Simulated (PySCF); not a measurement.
# triplet H2S: levels of theory compared

We compute a comparison of 6 runs (U-wB97X-V/SBKJC, UM06-2X/SBKJC, NEVPT2(4,4)/SBKJC, UCISD/SBKJC, ROCCSD(T)/SBKJC, FCI/SBKJC) of triplet H2S. The job is set up through a Python script.

The results are computed with PySCF 2.14.0.

8 further runs of the same task are left out: 8 set aside as unsound or not needed.

## (1) The molecule

H2S has 3 atoms, charge 0, and is taken as a triplet. SMILES of the parent species: `S`. The shape is that of a PBE0-D4/def2-TZVP optimisation. That shape belongs to the parent species and isn't relaxed for this state.

Bond lengths: S1–H2 1.341 Å, S1–H3 1.341 Å. Angles: H2–S1–H3 92.3°.

## (2) A single-point energy at U-wB97X-V/SBKJC (core potential) (run 1)

Contents of calc.py:

```python
from pyscf import gto, dft

mol = gto.M(
    atom='''
S        0.495500      -0.280600       0.243900
H        0.097900       0.997700       0.162400
H       -0.593400      -0.717100      -0.406300
''',
    max_memory=1860,
    ecp={'S': 'sbkjc'},
    spin=2,
    basis='sbkjc',
    verbose=3,
)

mf = dft.UKS(mol)
mf.xc = 'wb97x-v'
mf.conv_tol = 1e-10
mf.grids.level = 5
mf.nlcgrids.level = 1
mf.kernel()
if not mf.converged:
    mf = mf.newton().run(mf.mo_coeff, mf.mo_occ)

e_tot = mf.e_tot
print(f'total energy: {e_tot:.8f} hartree')
```

On the command line:

```sh
$ OMP_NUM_THREADS=1 python calc.py
```

What it wrote:

```text
WARN: HOMO 0.157677932962652 >= LUMO -0.169238232227051

WARN: HOMO -0.151915727015803 >= LUMO -0.19276962652738

converged SCF energy = -11.0416738318198  <S^2> = 2.0036275  2S+1 = 3.0024174
total energy: -11.04167383 hartree
```

Wall time 7.2 s (1 thread of Arm Neoverse V1, shared host); peak memory 0.16 GiB.

## (3) The energy at UM06-2X/SBKJC (core potential) (run 2)

Contents of mol.xyz:

```xyz
3
H2S
S      0.495500    -0.280600     0.243900
H      0.097900     0.997700     0.162400
H     -0.593400    -0.717100    -0.406300
```

Contents of input.py:

```python
from pyscf import gto, dft

mol = gto.M(
    atom='mol.xyz',
    ecp={'S': 'sbkjc'},
    basis='sbkjc',
    max_memory=1860,
    spin=2,
    verbose=4,
)

mf = dft.UKS(mol)
mf.xc = 'm06-2x'
mf.grids.level = 5
mf.conv_tol = 1e-10
mf.kernel()
if not mf.converged:
    mf = mf.newton().run(mf.mo_coeff, mf.mo_occ)

e_tot = mf.e_tot
print('Final energy', e_tot)
```

On the command line:

```sh
$ OMP_NUM_THREADS=1 python input.py
```

What it wrote:

```text
PySCF version 2.14.0

[INPUT] num. atoms = 3
[INPUT] num. electrons = 8
[INPUT] charge = 0
[INPUT] spin (= nelec alpha-beta = 2S) = 2
[INPUT] symmetry False subgroup None
[INPUT] Mole.unit = angstrom
[INPUT] Symbol           X                Y                Z      unit          X                Y                Z       unit  Magmom
[INPUT]  1 S      0.495500000000  -0.280600000000   0.243900000000 AA    0.936359294722  -0.530257150553   0.460904201781 Bohr   0.0
[INPUT]  2 H      0.097900000000   0.997700000000   0.162400000000 AA    0.185004187595   1.885379754479   0.306891522629 Bohr   0.0
[INPUT]  3 H     -0.593400000000  -0.717100000000  -0.406300000000 AA   -1.121363482317  -1.355122603926  -0.767795724411 Bohr   0.0

[... 42 lines left out ...]
[... the frontier-level lines of each cycle are left out ...]
[... 5 lines left out ...]
[... 5 lines left out ...]
[... 5 lines left out ...]
[... 5 lines left out ...]
[... 5 lines left out ...]
[... 1 line left out ...]
cycle= 6 E= -11.0062693798417  delta_E= -1.02e-06  |g|= 6.7e-05  |ddm|= 0.00885


cycle= 7 E= -11.0062693891147  delta_E= -9.27e-09  |g|= 3.87e-06  |ddm|= 0.000602


cycle= 8 E= -11.0062693891397  delta_E= -2.5e-11  |g|= 5.28e-07  |ddm|= 4.03e-05


Extra cycle  E= -11.0062693891403  delta_E= -6.5e-13  |g|= 2.5e-07  |ddm|= 5.69e-06
converged SCF energy = -11.0062693891403  <S^2> = 2.0025501  2S+1 = 3.0016996
Final energy -11.006269389140321
```

Wall time 2.4 s (1 thread of Arm Neoverse V1, shared host); peak memory 0.17 GiB.

## (4) A single-point energy at NEVPT2(4,4)/SBKJC (core potential) (run 3)

Contents of input.py:

```python
import numpy
from pyscf import gto, scf, mp, mcscf, mrpt

mol = gto.M(
    atom='''
S      0.936359    -0.530257     0.460904
H      0.185004     1.885380     0.306892
H     -1.121363    -1.355123    -0.767796
''',
    verbose=3,
    max_memory=1860,
    ecp={'S': 'sbkjc'},
    unit='bohr',
    charge=0,
    basis='sbkjc',
    spin=2,
)

myscf = scf.ROHF(mol)
myscf.conv_tol = 1e-10
myscf.kernel()
if not myscf.converged:
    myscf = myscf.newton().run(myscf.mo_coeff, myscf.mo_occ)

pt = mp.MP2(scf.addons.convert_to_uhf(myscf)).run()
noons, natorbs = mcscf.addons.make_natural_orbitals(pt)
print('natural occupations', numpy.round(noons[:40], 4))
cas = mcscf.CASSCF(myscf, 4, 4)
cas.fix_spin_(ss=2.0)
cas.natorb = True
cas.kernel(natorbs)
e_pt2 = mrpt.NEVPT(cas).kernel()
energy = cas.e_tot + e_pt2
print(f'total energy: {energy:.8f} hartree')
```

On the command line:

```sh
$ OMP_NUM_THREADS=1 python input.py
```

What it wrote:

```text
converged SCF energy = -10.8149132325449
E(UMP2) = -10.8537174698743  E_corr = -0.0388042373293728
E(SCS-UMP2) = -10.8578680871092  E_corr = -0.0429548545642982
natural occupations [1.9958e+00 1.9877e+00 1.9876e+00 9.9910e-01 9.9840e-01 1.6500e-02
 4.7000e-03 3.9000e-03 2.5000e-03 2.5000e-03 9.0000e-04 4.0000e-04]
CASSCF energy = -10.8309063404545
CASCI E = -10.8309063404545  E(CI) = -4.22549488806697  S^2 = 2.0000000
Sr    (-1)',   E = -0.00168718816477
Si    (+1)',   E = -0.00369064125286
Sijrs (0)  ,   E = -0.00480770214495
Sijr  (+1) ,   E = -0.00397581632485
Srsi  (-1) ,   E = -0.00509327436261
Srs   (-2) ,   E = -0.00230302109918
Sij   (+2) ,   E = -0.00157778010384
Sir   (0)' ,   E = -0.00488869978430
Nevpt2 Energy = -0.028024123237354
total energy: -10.85893046 hartree
```

Run time: 1.2 s. Hardware: 1 thread of Arm Neoverse V1, shared host; peak memory 0.12 GiB.

Runs 4 to 5 aren't shown in full; the table further down has their settings and results.

## (5) The energy at FCI/SBKJC (core potential) (run 6)

Contents of input.py:

```python
from pyscf import gto, scf, mcscf

mol = gto.M(
    atom=[
    ('S', (0.495500, -0.280600, 0.243900)),
    ('H', (0.097900, 0.997700, 0.162400)),
    ('H', (-0.593400, -0.717100, -0.406300)),
],
    ecp={'S': 'sbkjc'},
    verbose=3,
    max_memory=1860,
    charge=0,
    basis='sbkjc',
    spin=2,
)

mf = scf.ROHF(mol)
mf.conv_tol = 1e-10
mf.kernel()
if not mf.converged:
    mf = mf.newton().run(mf.mo_coeff, mf.mo_occ)

cas = mcscf.CASCI(mf, mf.mo_coeff.shape[-1] - 0, (mol.nelec[0] - 0, mol.nelec[1] - 0))  # full CI above the frozen core
cas.fix_spin_(ss=2.0)
cas.kernel()
energy = cas.e_tot
print('E = %.10f Eh' % energy)
```

On the command line:

```sh
$ OMP_NUM_THREADS=1 python input.py
```

What it wrote:

```text
converged SCF energy = -10.8149133055873
CASCI E = -10.8709467005681  E(CI) = -15.8790785130663  S^2 = 2.0000000
E = -10.8709467006 Eh
```

Run time: 3.6 s. Hardware: 1 thread of Arm Neoverse V1, shared host; peak memory 0.15 GiB.

## (6) The series

```csv
run,level,nlc grid,integration grid,energy (Eh),dipole moment (D) of the reference,⟨S²⟩,wall time
1,U-wB97X-V/SBKJC (core potential),1,5,-11.041674,1.29,2.004,7.2 s
2,UM06-2X/SBKJC (core potential),–,5,-11.006269,1.31,2.003,2.4 s
3,"NEVPT2(4,4)/SBKJC (core potential)",–,–,-10.858930,1.30,–,1.2 s
4,UCISD/SBKJC (core potential),–,–,-10.869433,1.30,2.013,0.85 s
5,ROCCSD(T)/SBKJC (core potential),–,–,-10.870745,1.30,2.000,0.86 s
6,FCI/SBKJC (core potential),–,–,-10.870947,1.30,–,3.6 s
```

## (7) Summary of results

| quantity | value |
| --- | --- |
| run 6: total energy | -10.87095 Eh |
| run 6: dipole moment (Hartree–Fock density) | 1.30 D |
| run 6: correlation energy | -56.0 mEh |

**Reading.** Against full CI in this basis: NEVPT2(4,4) +12.0 mEh; UCISD +1.5 mEh; ROCCSD(T) +0.2 mEh. Totals of different functionals can't be ranked against each other. All runs together took 16 s, the longest 7.2 s.
